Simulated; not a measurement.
Reactions of C₄H₇N, SMILES `C#CC(C)N`.

Program: an electronic-structure code. Geometries: PBE0-D4/def2-TZVP. ΔE: electronic, gas phase. CBS: MP2 limit from def2 TZ/QZ plus the TZ coupled-cluster correction, frozen cores. This one scheme is used for every species, atoms too. For atomizations the MP2-based limit and the directly extrapolated one differ by several kJ/mol either way, and by 10 to 25 for some Ge, Se and Sn compounds, so smaller differences from it don't rank the levels. No spin–orbit coupling; open shells (•) take unrestricted orbitals. Spin–orbit coupling would lower the free atoms: a little for C. Each species was taken in one conformer, which may not be the lowest.

| reaction | CCSD(T)/CBS(def2) (eV) |
| --- | --- |
| `C#CC(C)N` + CH₃SH → `CSC(C)N` + `C#C` | 0.08 |
| `C#CC(C)N` → 4 C• + 7 H• + N• | 50.49 |
| `C#CC(C)N` + CH₃OH → `C#CC(C)OC` + NH₃ | ? |
| `C#CC(C)N` → `C=C=CCN` | ? |
| `C#CC(C)N` → `CC1CC1=N` | 0.04 |
| `C#CC(C)N` → `CC1=C(N)C1` | 0.52 |

(1) Fill in the missing values. (Estimate.)

Largest T1 diagnostic: 0.013, for `C#C`.

## Answers

(1) Computed: `C#CC(C)N` + CH₃OH → `C#CC(C)OC` + NH₃: -0.05 eV; `C#CC(C)N` → `C=C=CCN`: +0.04 eV.

Wall times of runs on species here (4 to 14 atoms): PBE0-D4/def2-TZVP relaxation (10 runs), 2.4 to 38 s each; PBE0-D4/def2-TZVP vibrational analysis (7 runs), 6 s to 2.4 min each. They ran on 2 to 4 threads of various AMD EPYC, Arm Neoverse and Intel Xeon processors (where recorded). Some hosts were shared, and the program was a development build.
